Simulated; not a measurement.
Reaction (substitution at a C–S bond): `CCS` + `C=CS` → `C=CSCC` + H₂S

Calculated with an electronic-structure code (gas phase, PBE0-D4/def2-TZVP geometries, no zero-point term in ΔE). CBS: MP2 limit from def2 TZ/QZ plus the TZ coupled-cluster correction, frozen cores. This one scheme is used for every species. Functionals use def2-TZVPP. B3LYP here is the variant with VWN-RPA as its local correlation; programs differ in this. Each species was taken in one conformer, which may not be the lowest.

```json
{"level": "PBE-D4", "ΔE (kJ/mol)": "-15.9", "difference from CCSD(T)/CBS": "-0.3"}
{"level": "r2SCAN-D4", "ΔE (kJ/mol)": "-16.2", "difference from CCSD(T)/CBS": "-0.6"}
{"level": "PBE0-D4", "ΔE (kJ/mol)": "-15.2", "difference from CCSD(T)/CBS": "0.4"}
{"level": "B3LYP-D4", "ΔE (kJ/mol)": "-15.0", "difference from CCSD(T)/CBS": "0.6"}
{"level": "ωB97X-V", "ΔE (kJ/mol)": "-13.6", "difference from CCSD(T)/CBS": "2.0"}
{"level": "ωB97M-V", "ΔE (kJ/mol)": "-14.3", "difference from CCSD(T)/CBS": "1.3"}
{"level": "B2PLYP", "ΔE (kJ/mol)": "-12.0", "difference from CCSD(T)/CBS": "3.6"}
{"level": "r2SCAN", "ΔE (kJ/mol)": "-14.6", "difference from CCSD(T)/CBS": "1.0"}
{"level": "PBE0", "ΔE (kJ/mol)": "-10.8", "difference from CCSD(T)/CBS": "4.8"}
{"level": "B3LYP", "ΔE (kJ/mol)": "-7.6", "difference from CCSD(T)/CBS": "8.0"}
{"level": "SCS-MP2/def2-TZVPP", "ΔE (kJ/mol)": "-14.5", "difference from CCSD(T)/CBS": "1.1"}
{"level": "CCSD/def2-TZVPP", "ΔE (kJ/mol)": "-13.2", "difference from CCSD(T)/CBS": "2.4"}
{"level": "HF/def2-QZVPP", "ΔE (kJ/mol)": "-2.8", "difference from CCSD(T)/CBS": "12.8"}
{"level": "SCS-MP2/def2-QZVPP", "ΔE (kJ/mol)": "-14.3", "difference from CCSD(T)/CBS": "1.3"}
{"level": "HF/CBS(def2)", "ΔE (kJ/mol)": "-2.8", "difference from CCSD(T)/CBS": "12.8"}
{"level": "CCSD/CBS(def2)", "ΔE (kJ/mol)": "-13.2", "difference from CCSD(T)/CBS": "2.4"}
{"level": "CCSD(T)/CBS", "ΔE (kJ/mol)": "-15.6", "difference from CCSD(T)/CBS": "0"}
```

Largest T1 diagnostic among the species: 0.012.

In def2-TZVPP, CCSD(T) changes the Hartree–Fock value by −12.8 kJ/mol (the triples alone add −2.5 kJ/mol) and MP2 changes it by −15.7 kJ/mol. The D4 term adds −7.4 kJ/mol with B3LYP and −4.4 kJ/mol with PBE0; it sums over pairs of atoms, weighted by their polarisabilities, and B3LYP, whose exchange is more repulsive, gets the larger term.

CCSD(T)/CBS has its own doubt, a few kJ/mol and more with outer-core shells, so smaller differences from it don't rank the levels.

Wall-clock times of runs on species here (3 to 13 atoms): PBE0-D4/def2-TZVPP single point (4 runs), 0.25 to 6.5 s each on 2 to 4 threads, plus one NVIDIA H100 GPU for one of the runs; B97M-V/def2-TZVPP single point (3 runs), 0.55 to 3.8 s each on 2 to 4 threads; PBE0-D4/def2-TZVP relaxation (4 runs), 0.6 to 33 s each on 2 to 4 threads, plus one NVIDIA H100 GPU for one of the runs; CCSD(T)/def2-QZVPP single point (2 runs), 8 s to 5.6 min each on 2 to 4 threads. They ran on various AMD EPYC and Intel Xeon processors (where recorded). Some hosts and some GPUs were shared, and the program was a development build.
